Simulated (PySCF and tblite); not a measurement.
Values are calculated unless marked as measured or tabulated.
phenol, C6H6O, numbered as in [OH:1][c:2]1[cH:3][cH:4][cH:5][cH:6][cH:7]1. Conformer-averaged GIAO shifts at 298.15 K against TMS at the same level, unscaled (PySCF, tblite), from 2 protocols:

A: shieldings PBE0/pcSseg-1 (IEF-PCM, chloroform); weights PBE0-D3(BJ)/pcSseg-1 (IEF-PCM, chloroform) // PBE0-D3(BJ)/def2-SVP; 1 conformer.
B: shieldings wB97X-D/pcSseg-1 (IEF-PCM, chloroform); weights PBE0-D3(BJ)/def2-TZVP (IEF-PCM, chloroform) // PBE0-D3(BJ)/def2-SVP; 1 conformer.

```json
{"signal": "H3/H7", "measured (ppm)": "6.83", "A": "6.96", "B": "6.98"}
{"signal": "H4/H6", "measured (ppm)": "7.25", "A": "7.48", "B": "7.52"}
{"signal": "H5", "measured (ppm)": "6.94", "A": "7.07", "B": "7.09"}
{"signal": "C2", "measured (ppm)": "155.4", "A": "163.2", "B": "164.8"}
{"signal": "C3/C7", "measured (ppm)": "115.3", "A": "119.1", "B": "120.0"}
```

Measured: Stadelmann, Balmer, Riniker, Ebert, PCCP 2022; solvent: CDCl3.

Q: Which protocol comes closest to experiment?

A: For ¹H protocol A has the smallest mean absolute error, but the gap to the next is too small to matter.
| nucleus | ppm | A | B |
| --- | --- | --- | --- |
| ¹H | mean absolute error | 0.16 | 0.19 |
| ¹H | scatter about the mean error | 0.05 | 0.06 |

For scale, the study of Oc1ccccc1 took 60 s on 1 thread of Arm Neoverse V1, shared host (rough), launched as `OMP_NUM_THREADS=1 python ens_run.py task.json out`.
